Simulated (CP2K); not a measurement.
# GFN2-xTB run of C2H6O (ethanol)

Aim: the vertical ionisation energy of C2H6O (ethanol) at GFN2-xTB, from 2 runs. 

The calculation is run with CP2K 2026.2.

6 further runs of the same task are left out: 3 that didn't finish, 3 set aside as unsound or not needed.

**1. The structure to begin with**

The species is C2H6O (9 atoms), meant as a singlet with charge 0. SMILES: `CCO`. The coordinates come from a PBE0-D4/def2-TZVP relaxation. This is one conformer, not always the lowest.

Bond lengths: C1–C2 1.513 Å, C2–O3 1.413 Å, C1–H4 1.093 Å, C1–H5 1.092 Å, C1–H6 1.095 Å, C2–H7 1.093 Å, C2–H8 1.099 Å, O3–H9 0.961 Å. Some angles: C1–C2–O3 112.9°, C1–C2–H7 110.3°, C1–C2–H8 110.2°, O3–C2–H7 105.5°, O3–C2–H8 110.8°, C2–C1–H4 110.8°, C2–C1–H5 110.6°, C2–C1–H6 111.1°, C2–O3–H9 108.2°, H7–C2–H8 107.0°.

**2. A single-point energy at GFN2-xTB**

File molecule.xyz:

```xyz
9

C     -0.536400     0.571600    -0.468400
C      0.307400    -0.600000    -0.015300
O      1.205500    -0.261400     1.021600
H     -1.182000     0.285400    -1.302900
H      0.097600     1.400900    -0.789000
H     -1.181600     0.928100     0.340800
H      0.932300    -0.956600    -0.837500
H     -0.337800    -1.437600     0.285600
H      0.695000     0.069600     1.765000
```

File gas.inp:

```
&GLOBAL
  PROJECT_NAME gas
  RUN_TYPE ENERGY
  PRINT_LEVEL MEDIUM
&END

&FORCE_EVAL
  METHOD Quickstep
  &DFT
    &QS
      METHOD XTB
      EPS_DEFAULT 1.0E-10
      &XTB
        GFN_TYPE TBLITE
        &TBLITE
          METHOD GFN2
        &END
        CHECK_ATOMIC_CHARGES F
      &END
    &END
    &POISSON
      PERIODIC NONE
      POISSON_SOLVER ANALYTIC
    &END
    &SCF
      SCF_GUESS ATOMIC
      EPS_SCF 1.0E-07
      MAX_SCF 150
      ADDED_MOS 8
      &DIAGONALIZATION
        ALGORITHM STANDARD
      &END
      &MIXING
        METHOD DIRECT_P_MIXING
        ALPHA 0.4
      &END
    &END
    &PRINT
      &MOMENTS
        PERIODIC F
        REFERENCE COM
        MAX_MOMENT 1
      &END
      &MO ON
        ENERGIES T
        OCCUPATION_NUMBERS T
        NDIGITS 6
        &EACH
          QS_SCF 0
        &END
        ADD_LAST NUMERIC
      &END
      &HIRSHFELD OFF
      &END
    &END
  &END
  &SUBSYS
    &CELL
      ABC 18.4 18.8 19.1
      PERIODIC NONE
    &END
    &TOPOLOGY
      COORD_FILE_NAME molecule.xyz
      COORD_FILE_FORMAT XYZ
      &CENTER_COORDINATES
      &END
    &END
  &END
&END
```

Run with:

```bash
$ OMP_NUM_THREADS=1 cp2k.psmp -i gas.inp -o gas.out
```

The log of the run, cut to the lines that bear on the results:

```text
CP2K| version string:                                       CP2K version 2026.2
[...]
 GLOBAL| Method name                                                        CP2K
[...]
 GLOBAL| Run type                                                         ENERGY
[...]
                             - Atoms:                                          9
[...]
                             - Spherical basis functions:                     18
[...]
 Number of electrons:                                                         20
[...]
  *** SCF run converged in    13 steps ***
[...]
  Fermi energy:                                                 0.02486749412426
[...]
 TB_DIPOLE| Moment [Debye]         -1.40596931       0.30925112      -0.04272044
 TB_DIPOLE| Derivative [a.u.]       0.00000000       0.00000000       0.00000000
[...]
 ENERGY| Total FORCE_EVAL ( QS ) energy [hartree]            -11.394103852626813
[...]
```

It took 0.2 s on 1 thread of Arm Neoverse V2, shared host.

**3. The doublet cation, same level**

molecule.xyz is that of step 2.

File run.inp:

```
&GLOBAL
  PROJECT_NAME run
  RUN_TYPE ENERGY
  PRINT_LEVEL MEDIUM
&END GLOBAL
&FORCE_EVAL
  METHOD Quickstep
  &DFT
    CHARGE 1
    MULTIPLICITY 2
    LSD T
    &QS
      METHOD XTB
      EPS_DEFAULT 1.0E-10
      &XTB
        GFN_TYPE TBLITE
        &TBLITE
          METHOD GFN2
        &END TBLITE
        CHECK_ATOMIC_CHARGES F
      &END XTB
    &END QS
    &POISSON
      PERIODIC NONE
      POISSON_SOLVER ANALYTIC
    &END POISSON
    &SCF
      SCF_GUESS ATOMIC
      EPS_SCF 1.0E-07
      MAX_SCF 150
      ADDED_MOS 8
      &DIAGONALIZATION
        ALGORITHM STANDARD
      &END DIAGONALIZATION
      &MIXING
        METHOD DIRECT_P_MIXING
        ALPHA 0.4
      &END MIXING
      &SMEAR ON
        METHOD FERMI_DIRAC
        ELECTRONIC_TEMPERATURE [K] 300
        FIXED_MAGNETIC_MOMENT 1.0
      &END SMEAR
    &END SCF
    &PRINT
      &MOMENTS
        PERIODIC F
        REFERENCE COM
        MAX_MOMENT 1
      &END MOMENTS
      &MO ON
        ENERGIES T
        OCCUPATION_NUMBERS T
        NDIGITS 6
        &EACH
          QS_SCF 0
        &END EACH
        ADD_LAST NUMERIC
      &END MO
      &HIRSHFELD OFF
      &END HIRSHFELD
    &END PRINT
  &END DFT
  &SUBSYS
    &CELL
      ABC [angstrom] 18.4 18.8 19.1
      PERIODIC NONE
    &END CELL
    &TOPOLOGY
      COORD_FILE_NAME molecule.xyz
      COORD_FILE_FORMAT XYZ
      &CENTER_COORDINATES
      &END CENTER_COORDINATES
    &END TOPOLOGY
  &END SUBSYS
&END FORCE_EVAL
```

Run with:

```bash
$ OMP_NUM_THREADS=1 cp2k.psmp -i run.inp -o run.out
```

The log of the run, cut to the lines that bear on the results:

```text
CP2K| version string:                                       CP2K version 2026.2
[...]
 GLOBAL| Method name                                                        CP2K
[...]
 GLOBAL| Run type                                                         ENERGY
[...]
                             - Atoms:                                          9
[...]
                             - Spherical basis functions:                     18
[...]
 Number of electrons:                                                         10
[...]
  *** SCF run converged in    18 steps ***
[...]
  Fermi energy:                                                -0.45813338773157
[...]
 TB_DIPOLE| Moment [Debye]         -2.34134717      -0.07279283      -0.48411173
 TB_DIPOLE| Derivative [a.u.]       0.00000000       0.00000000       0.00000000
[...]
 ENERGY| Total FORCE_EVAL ( QS ) energy [hartree]            -10.852364041617886
[...]
```

It took 0.22 s on 1 thread of Arm Neoverse V2, shared host.

**4. Summary of results**

At GFN2-xTB:

| quantity | value |
| --- | --- |
| singlet C2H6O: total energy | -11.39410 Eh |
| singlet C2H6O: dipole moment (from atomic charges alone) | 1.44 D |
| singlet C2H6O: HOMO energy | -11.22 eV |
| singlet C2H6O: LUMO energy | 1.57 eV |
| singlet C2H6O: HOMO–LUMO gap | 12.79 eV |
| doublet cation: total energy | -10.85236 Eh |
| doublet cation: HOMO energy (highest over α and β) | -18.48 eV |
| doublet cation: LUMO energy (lowest over α and β) | -18.10 eV |
| vertical ionisation energy (to the doublet cation) | 14.741 eV |

What this shows: The vertical ionisation energy comes to 14.74 eV (1422 kJ/mol). xTB total energies overstate such differences by several eV unless an empirical shift is taken off; none is applied here. The dipole (singlet C2H6O) comes from point charges on the atoms alone, without atomic dipoles, so it is partial.
